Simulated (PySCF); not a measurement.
Choosing a molecule for a target property.

All species are isolated and taken at one optimised geometry, non-relativistic unless stated; the electronic structure was computed with PySCF and density fitting.

Dipoles, sizes and rotational constants follow the conformer. The torsions of the flexible species, by atom-mapped SMILES:
- `[CH2:1]=[C:2]([NH:3][CH:4]=[O:5])[O:6][CH3:7]`: C1–C2–N3–C4 0°, C2–N3–C4–O5 0°, C1–C2–O6–C7 0°
- `[CH2:1]=[N:2][CH2:3][O:4][C:5]([CH3:6])=[O:7]`: C1–N2–C3–O4 5°, N2–C3–O4–C5 -94°, C3–O4–C5–C6 178°
- `[F:1][C:2]([F:3])([F:4])[S:5][CH:6]1[CH2:7][CH2:8]1`: F1–C2–S5–C6 66°, C2–S5–C6–C7 -77°
- `[CH:1]#[C:2][C:3](=[O:4])[C:5](=[CH2:6])[CH:7]=[O:8]`: C2–C3–C5–C6 0°, C3–C5–C7–O8 180°

Question: Wanted: lowest singlet excitation between 5.4 eV and 5.5 eV (TDDFT CAM-B3LYP/def2-SVPD) and HOMO energy above -9 eV (CAM-B3LYP/def2-SVPD), at GFN2-xTB geometries. Which candidate meets both?
A. `S(C(F)(F)F)C1CC1`
B. `C=C(NC=O)OC`
C. `C1=CC2=C(C=CO2)O1`
D. `C=NCOC(C)=O`

Answer: B. Computed values:
```
          species  lowest singlet excitation  HOMO energy
      C=NCOC(C)=O                    5.18 eV     -9.16 eV
C1=CC2=C(C=CO2)O1                    5.33 eV     -7.30 eV
      C=C(NC=O)OC                    5.45 eV     -7.96 eV
 S(C(F)(F)F)C1CC1                    5.61 eV     -8.86 eV
```

Question: Wanted: dipole moment below 1 D (CAM-B3LYP/def2-SVPD) and HOMO–LUMO gap below 9.3 eV (CAM-B3LYP/def2-SVPD), at GFN2-xTB geometries. Which candidate meets both?
A. `C=C(NC=O)OC`
B. `C=NCOC(=O)C`
C. `C#CC(=O)C(=C)C=O`
D. `C1=CC2=C(C=CO2)O1`

Answer: D. Computed values:
```csv
species,dipole moment,HOMO–LUMO gap
C1=CC2=C(C=CO2)O1,0.00 D,7.98 eV
C=NCOC(=O)C,2.64 D,9.79 eV
C=C(NC=O)OC,3.84 D,8.89 eV
C#CC(=O)C(=C)C=O,4.33 D,7.28 eV
```

Question: Wanted: lowest triplet excitation (Tamm–Dancoff) above 4 eV (TDA CAM-B3LYP/def2-SVPD) and smallest rotational constant above 1.63 GHz (GFN2-xTB), at GFN2-xTB geometries. Which candidate meets both?
A. `C=C(NC=O)OC`
B. `C#CC(=O)C(=C)C=O`
C. `C=NCOC(=O)C`
D. `C1=CC2=C(C=CO2)O1`

Answer: C. Computed values:
| species | lowest triplet excitation (Tamm–Dancoff) | smallest rotational constant |
| --- | --- | --- |
| C#CC(=O)C(=C)C=O | 2.93 eV | 1.058 GHz |
| C1=CC2=C(C=CO2)O1 | 3.37 eV | 1.603 GHz |
| C=C(NC=O)OC | 4.19 eV | 1.297 GHz |
| C=NCOC(=O)C | 4.36 eV | 1.660 GHz |

Question: Wanted: electronic spatial extent ⟨r²⟩ about the centre of nuclear charge between 850 bohr² and 1070 bohr² (CAM-B3LYP/def2-SVPD) and static isotropic polarisability below 67 au (CAM-B3LYP/def2-SVPD), at GFN2-xTB geometries. Which candidate meets both?
A. `C=NCOC(C)=O`
B. `C#CC(=O)C(=C)C=O`
C. `FC(F)(F)SC1CC1`
D. `O(C(NC=O)=C)C`
E. `c1cc2occc2o1`

Answer: D. Computed values:
```
         species  electronic spatial extent ⟨r²⟩ about the centre of nuclear charge  static isotropic polarisability
    c1cc2occc2o1                                                          721 bohr²                          70.8 au
     C=NCOC(C)=O                                                          805 bohr²                          62.4 au
   O(C(NC=O)=C)C                                                          887 bohr²                          65.8 au
C#CC(=O)C(=C)C=O                                                         1017 bohr²                          73.9 au
  FC(F)(F)SC1CC1                                                         1117 bohr²                          68.4 au
```

Time and hardware: 5 timed runs behind this (TDDFT CAM-B3LYP/def2-SVPD; inputs of 12 to 14 atoms) took 47 to 85 s of wall time each (median 66 s), on one thread of Arm Neoverse N1 or Intel Xeon at 2.7 GHz (where recorded). Some hosts were shared, so the times are rough.
